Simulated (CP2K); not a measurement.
# SiCl2 (SMILES Cl[Si]Cl) at 3 levels

We compute a comparison of 3 runs (AM1, PM3, PM6) of SiCl2. 

The results are computed with CP2K 2026.2.

5 further runs of the same task are left out: 3 that didn't finish, 2 set aside as unsound or not needed. Runs told in other sessions of the task aren't counted.

### Step 1. The structure to begin with

SiCl2 has 3 atoms, charge 0, and is taken as a singlet. SMILES: `Cl[Si]Cl`. The Si2–Cl3 distance was set to 4.570 Å, away from the relaxed value. At this shape a bond of the SMILES string is far longer than usual.

Bond lengths: Cl1–Si2 2.077 Å.

### Step 2. A single-point energy at AM1 (run 1)

The input, mol.inp:

```
&FORCE_EVAL
    METHOD Quickstep
    &DFT
        CHARGE 0
        MULTIPLICITY 1
        &QS
            METHOD AM1
            EPS_DEFAULT 1.0E-10
            &SE
                &COULOMB
                    CUTOFF [angstrom] 50
                    RC_RANGE [angstrom] 0
                &END COULOMB
                &EXCHANGE
                    CUTOFF [angstrom] 50
                    RC_RANGE [angstrom] 0
                &END EXCHANGE
            &END SE
        &END QS
        &POISSON
            PERIODIC NONE
            POISSON_SOLVER ANALYTIC
        &END POISSON
        &SCF
            SCF_GUESS ATOMIC
            EPS_SCF 1.0E-06
            MAX_SCF 100
            ADDED_MOS 4
            &DIAGONALIZATION
                ALGORITHM STANDARD
            &END DIAGONALIZATION
            &MIXING
                METHOD DIRECT_P_MIXING
                ALPHA 0.4
            &END MIXING
        &END SCF
        &PRINT
            &MOMENTS
                PERIODIC F
                REFERENCE COM
                MAX_MOMENT 1
            &END MOMENTS
            &MO ON
                ENERGIES T
                OCCUPATION_NUMBERS T
                NDIGITS 6
                &EACH
                    QS_SCF 0
                &END EACH
                ADD_LAST NUMERIC
            &END MO
            &HIRSHFELD OFF
            &END HIRSHFELD
        &END PRINT
    &END DFT
    &SUBSYS
        &CELL
            ABC [angstrom] 14.7 17.1 13.1
            PERIODIC NONE
        &END CELL
        &COORD
            SCALED T
            Cl   0.47910609   0.64902927   0.51552672
            Si   0.40673194   0.55463161   0.45751145
            Cl   0.59326806   0.35097073   0.54248855
        &END COORD
    &END SUBSYS
&END FORCE_EVAL

&GLOBAL
    PROJECT_NAME mol
    RUN_TYPE ENERGY
    PRINT_LEVEL MEDIUM
&END GLOBAL
```

Run with:

```sh
$ OMP_NUM_THREADS=1 cp2k.psmp mol.inp > mol.out
```

Standard output:

```text
CP2K| version string:                                       CP2K version 2026.2
[...]
 GLOBAL| Method name                                                        CP2K
[...]
 GLOBAL| Run type                                                         ENERGY
[...]
 *** WARNING in qs_environment.F:2210 :: More added MOs requested than     ***
 *** available. The full set of unoccupied MOs will be used. Use           ***
 *** 'ADDED_MOS -1' to always use all available MOs and to get rid of this ***
[...]
                             - Atoms:                                          3
[...]
                             - Spherical basis functions:                     12
[...]
 Number of electrons:                                                         18
[...]
     1 P_Mix/Diag. 0.40E+00    0.0     0.86445613       -29.1059065525 -2.91E+01
[...]
    23 DIIS/Diag.  0.92E-07    0.0     0.00000084       -30.3929403884 -3.55E-14
  *** SCF run converged in    23 steps ***
  Core-core repulsion energy [eV]:                            385.29914041046817
  Core Hamiltonian energy [eV]:                             -1393.89697309972667
  Two-electron integral energy [eV]:                          363.12773050180130
  Electronic energy [eV]:                                   -1212.33310784882588
  Total energy [eV]:                                         -827.03396743835765
  Atomic reference energy [eV]:                               830.61308945070573
  Heat of formation [kcal/mol]:                                82.53652090130889
[...]
 SE_DIPOLE| Moment [Debye]          9.24980619     -11.08754481       3.82818345
 SE_DIPOLE| Derivative [a.u.]       0.00000000       0.00000000       0.00000000
 ENERGY| Total FORCE_EVAL ( QS ) energy [hartree]            -30.392940388406323
[...]
```

It took 0.26 s on 1 thread of Arm Neoverse V1, shared host.

### Step 3. A single-point energy at PM3 (run 2)

The input, calc.inp:

```
&GLOBAL
  PROJECT calc
  RUN_TYPE ENERGY
  PRINT_LEVEL MEDIUM
&END GLOBAL

&FORCE_EVAL
  METHOD QUICKSTEP
  &DFT
    CHARGE 0
    MULTIPLICITY 1
    &QS
      METHOD PM3
      EPS_DEFAULT 1.0E-10
      &SE
        &COULOMB
          CUTOFF [angstrom] 50
          RC_RANGE [angstrom] 0
        &END COULOMB
        &EXCHANGE
          CUTOFF [angstrom] 50
          RC_RANGE [angstrom] 0
        &END EXCHANGE
      &END SE
    &END QS
    &POISSON
      PERIODIC NONE
      POISSON_SOLVER ANALYTIC
    &END POISSON
    &SCF
      SCF_GUESS ATOMIC
      EPS_SCF 1.0E-07
      MAX_SCF 100
      &DIAGONALIZATION
        ALGORITHM STANDARD
      &END DIAGONALIZATION
      &MIXING
        METHOD DIRECT_P_MIXING
        ALPHA 0.4
      &END MIXING
    &END SCF
    &PRINT
      &MOMENTS
        PERIODIC F
        REFERENCE COM
        MAX_MOMENT 1
      &END MOMENTS
      &MO ON
        ENERGIES T
        OCCUPATION_NUMBERS T
        NDIGITS 6
        &EACH
          QS_SCF 0
        &END EACH
        ADD_LAST NUMERIC
      &END MO
      &HIRSHFELD OFF
      &END HIRSHFELD
    &END PRINT
  &END DFT
  &SUBSYS
    &CELL
      ABC [angstrom] 18.7 21.1 17.1
      PERIODIC NONE
    &END CELL
    &COORD
      UNIT bohr
      Cl    -2.2712259     6.6204684    -0.5087143
      Si    -4.2817055     3.5700725    -1.9449061
      Cl     0.9000766    -3.0110896     0.1587370
    &END COORD
    &TOPOLOGY
      &CENTER_COORDINATES
      &END CENTER_COORDINATES
    &END TOPOLOGY
  &END SUBSYS
&END FORCE_EVAL
```

Run with:

```sh
$ OMP_NUM_THREADS=1 cp2k.psmp -i calc.inp -o calc.out
```

Standard output:

```text
CP2K| version string:                                       CP2K version 2026.2
[...]
 GLOBAL| Method name                                                        CP2K
[...]
 GLOBAL| Run type                                                         ENERGY
[...]
                             - Atoms:                                          3
[...]
                             - Spherical basis functions:                     12
[...]
 Number of electrons:                                                         18
[...]
     1 P_Mix/Diag. 0.40E+00    0.0     0.94863194       -24.1788903227 -2.42E+01
[...]
    62 DIIS/Diag.  0.33E-07    0.0     0.00000010       -25.8145229528 -7.11E-15
  *** SCF run converged in    62 steps ***
  Core-core repulsion energy [eV]:                            358.13428837491455
  Core Hamiltonian energy [eV]:                             -1079.05421801428065
  Two-electron integral energy [eV]:                           36.94207299104099
  Electronic energy [eV]:                                   -1060.58318151876028
  Total energy [eV]:                                         -702.44889314384557
  Atomic reference energy [eV]:                               705.39259545070558
  Heat of formation [kcal/mol]:                                67.88339322860517
[...]
 SE_DIPOLE| Moment [Debye]         10.78420136     -12.30422846       4.53209732
 SE_DIPOLE| Derivative [a.u.]       0.00000000       0.00000000       0.00000000
 ENERGY| Total FORCE_EVAL ( QS ) energy [hartree]            -25.814522952848570
[...]
```

Wall time 0.3 s (1 thread of Arm Neoverse V1, shared host).

### Step 4. The energy at PM6 (run 3)

The input, mol.inp:

```
&FORCE_EVAL
 METHOD QUICKSTEP
 &DFT
  CHARGE 0
  MULTIPLICITY 1
  &QS
   METHOD PM6
   EPS_DEFAULT 1.0E-10
   &SE
    &COULOMB
     CUTOFF [angstrom] 50
     RC_RANGE [angstrom] 0
    &END COULOMB
    &EXCHANGE
     CUTOFF [angstrom] 50
     RC_RANGE [angstrom] 0
    &END EXCHANGE
   &END SE
  &END QS
  &POISSON
   PERIODIC NONE
   POISSON_SOLVER ANALYTIC
  &END POISSON
  &SCF
   SCF_GUESS ATOMIC
   EPS_SCF 1.0E-07
   MAX_SCF 100
   &DIAGONALIZATION
    ALGORITHM STANDARD
   &END DIAGONALIZATION
   &MIXING
    METHOD DIRECT_P_MIXING
    ALPHA 0.4
   &END MIXING
  &END SCF
  &PRINT
   &MOMENTS
    PERIODIC F
    REFERENCE COM
    MAX_MOMENT 1
   &END MOMENTS
   &MO ON
    ENERGIES T
    OCCUPATION_NUMBERS T
    NDIGITS 6
    &EACH
     QS_SCF 0
    &END EACH
    ADD_LAST NUMERIC
   &END MO
   &HIRSHFELD OFF
   &END HIRSHFELD
  &END PRINT
 &END DFT
 &SUBSYS
  &CELL
   ABC [angstrom] 12.7 15.1 11.1
   PERIODIC NONE
  &END CELL
  &COORD
   Cl    -1.201881     3.503401    -0.269200
   Si    -2.265781     1.889201    -1.029200
   Cl     0.476300    -1.593400     0.084000
  &END COORD
  &TOPOLOGY
   &CENTER_COORDINATES
   &END CENTER_COORDINATES
  &END TOPOLOGY
 &END SUBSYS
&END FORCE_EVAL

&GLOBAL
 PROJECT mol
 RUN_TYPE ENERGY
 PRINT_LEVEL MEDIUM
&END GLOBAL
```

Run with:

```sh
$ OMP_NUM_THREADS=1 cp2k.psmp -i mol.inp > mol.out 2>&1
```

Standard output:

```text
CP2K| version string:                                       CP2K version 2026.2
[...]
 GLOBAL| Method name                                                        CP2K
[...]
 GLOBAL| Run type                                                         ENERGY
[...]
                             - Atoms:                                          3
[...]
                             - Spherical basis functions:                     27
[...]
 Number of electrons:                                                         18
[...]
     1 P_Mix/Diag. 0.40E+00    0.0     0.98712923       -20.0129489751 -2.00E+01
[...]
    39 DIIS/Diag.  0.34E-07    0.0     0.00000010       -21.2621049293 -1.07E-14
  *** SCF run converged in    39 steps ***
  Core-core repulsion energy [eV]:                            351.00534383746356
  Core Hamiltonian energy [eV]:                              -931.23545853407916
  Two-electron integral energy [eV]:                            3.31763173254337
  Electronic energy [eV]:                                    -929.57664266780750
  Total energy [eV]:                                         -578.57129883034384
  Atomic reference energy [eV]:                               581.46150495070572
  Heat of formation [kcal/mol]:                                66.64974176329790
[...]
 SE_DIPOLE| Moment [Debye]         12.10939861     -13.46148676       5.12826231
 SE_DIPOLE| Derivative [a.u.]       0.00000000       0.00000000       0.00000000
 ENERGY| Total FORCE_EVAL ( QS ) energy [hartree]            -21.262104929328803
[...]
```

Wall time 0.28 s (1 thread of Arm Neoverse V1, shared host).

### Step 5. The series

| run | level | SCF convergence threshold | cell | energy (Eh) | dipole moment (D) | HOMO energy (eV) | heat of formation (kcal/mol) | wall time |
| --- | --- | --- | --- | --- | --- | --- | --- | --- |
| 1 | AM1 | 1e-06 | (14.7, 17.1, 13.1) | -30.392940 | 14.94 | -7.38 | 82.5 | 0.26 s |
| 2 | PM3 | 1e-07 | (18.7, 21.1, 17.1) | -25.814523 | 16.98 | -7.04 | 67.9 | 0.3 s |
| 3 | PM6 | 1e-07 | (12.7, 15.1, 11.1) | -21.262105 | 18.82 | -7.29 | 66.6 | 0.28 s |

### Step 6. What came out

```
                quantity          value
     run 3: total energy   -21.26210 Eh
    run 3: dipole moment        18.82 D
      run 3: HOMO energy       -7.29 eV
run 3: heat of formation  66.6 kcal/mol
```

What this shows: The dipole moment (its size) runs from 14.94 D (AM1) to 18.82 D (PM6). In all runs a closed-shell determinant meets a far-stretched bond; if it breaks into open shells, such a determinant describes it badly, and no broken-symmetry solution was shown. Force-field and semi-empirical energies have zeros of their own, so their totals don't compare. All runs together took 0.84 s, the longest 0.3 s.
